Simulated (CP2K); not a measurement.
# A workflow on C3H6F2 (1,3-difluoropropane), part 4 of 4

CP2K 2026.2.

## 5. Energy and forces at IPEA1-xTB (run 4)

File molecule.inp:

```
&global
  project_name molecule
  run_type ENERGY_FORCE
  print_level MEDIUM
&end global

&force_eval
  method Quickstep
  &dft
    charge 0
    multiplicity 1
    &qs
      method XTB
      eps_default 1.0E-10
      &xtb
        gfn_type TBLITE
        &tblite
          method IPEA1
        &end tblite
        check_atomic_charges F
      &end xtb
    &end qs
    ! cluster boundary conditions
    &poisson
      periodic NONE
      poisson_solver ANALYTIC
    &end poisson
    &scf
      scf_guess ATOMIC
      eps_scf 1.0E-07
      max_scf 150
      added_mos 8
      &diagonalization
        algorithm STANDARD
      &end diagonalization
      &mixing
        method DIRECT_P_MIXING
        alpha 0.4
      &end mixing
    &end scf
    ! extra output
    &print
      &moments
        periodic F
        reference COM
        max_moment 1
      &end moments
      &mo ON
        energies T
        occupation_numbers T
        ndigits 6
        &each
          qs_scf 0
        &end each
        add_last NUMERIC
      &end mo
      &hirshfeld OFF
      &end hirshfeld
    &end print
  &end dft
  ! atoms, cell and kinds
  &subsys
    &cell
      abc [angstrom] 13.7 13.4 12.5
      periodic NONE
    &end cell
    &coord
      F      5.038279     8.196586     6.435078
      C      6.310645     7.836906     6.645469
      C      6.552962     6.415133     6.263607
      C      7.933228     5.914700     6.560515
      F      8.730983     6.918649     6.989876
      H      6.547956     8.032217     7.704364
      H      6.959502     8.550974     6.115433
      H      6.339052     6.299730     5.183911
      H      5.790095     5.749562     6.697070
      H      7.936514     5.131210     7.333641
      H      8.417612     5.449593     5.689488
    &end coord
    &topology
      &center_coordinates
      &end center_coordinates
    &end topology
  &end subsys
  &print
    &forces ON
    &end forces
  &end print
&end force_eval
```

The run is started by

```sh
OMP_NUM_THREADS=1 cp2k.psmp -i molecule.inp -o molecule.out
```

Output (excerpt; [...] marks lines left out):

```text
CP2K| version string:                                       CP2K version 2026.2
[...]
 GLOBAL| Method name                                                        CP2K
[...]
 GLOBAL| Run type                                                   ENERGY_FORCE
[...]
                             - Atoms:                                         11
[...]
                             - Spherical basis functions:                     37
[...]
 Number of electrons:                                                         32
[...]
  *** SCF run converged in    12 steps ***
[...]
  Fermi energy:                                                -0.25675491010751
[...]
 TB_DIPOLE| Moment [Debye]          0.65259171      -1.86747253      -0.31033662
 TB_DIPOLE| Derivative [a.u.]       0.00000000       0.00000000       0.00000000
[...]
 ENERGY| Total FORCE_EVAL ( QS ) energy [hartree]            -21.459026164503008
[...]
```

It took 0.28 s on 1 thread of Arm Neoverse V1, shared host.

## 6. Outcome

The summary covers parts 1 to 4.

| quantity | value |
| --- | --- |
| run 1, IPEA1-xTB: total energy at the end | -21.46876 Eh |
| run 1, IPEA1-xTB: dipole moment (from atomic charges alone) | 2.01 D |
| doublet cation, run 2: total energy | -20.88896 Eh |
| doublet cation, run 2: HOMO energy (highest over α and β) | -18.43 eV |
| doublet cation, run 2: LUMO energy (lowest over α and β) | -18.31 eV |
| doublet cation, run 2: largest force on an atom | 2.207 eV/Å |
| doublet cation, run 3: total energy at the end | -20.89978 Eh |
| run 4, IPEA1-xTB: total energy | -21.45903 Eh |
| run 4, IPEA1-xTB: dipole moment (from atomic charges alone) | 2.00 D |
| run 4, IPEA1-xTB: HOMO energy | -12.75 eV |
| run 4, IPEA1-xTB: LUMO energy | -6.11 eV |
| run 4, IPEA1-xTB: HOMO–LUMO gap | 6.64 eV |
| run 4, IPEA1-xTB: largest force on an atom | 2.795 eV/Å |
| adiabatic ionisation energy (to the doublet cation, no zero-point term) | 15.483 eV |

What this shows: xTB total energies overstate such differences by several eV unless an empirical shift is taken off; none is applied here. The largest force (run 4, IPEA1-xTB) is 2.79 eV/Å: the shape isn't a stationary point for this species at this level. The adiabatic ionisation energy (to the doublet cation, no zero-point term) is 15.48 eV (357 kcal/mol). The dipole (run 1, IPEA1-xTB) comes from point charges on the atoms alone, without atomic dipoles, so it is partial. The optimisation (run 1, IPEA1-xTB) took 23 steps and changed the energy by -0.025 eV. The optimisation (doublet cation, run 3) took 25 steps and changed the energy by -0.294 eV.
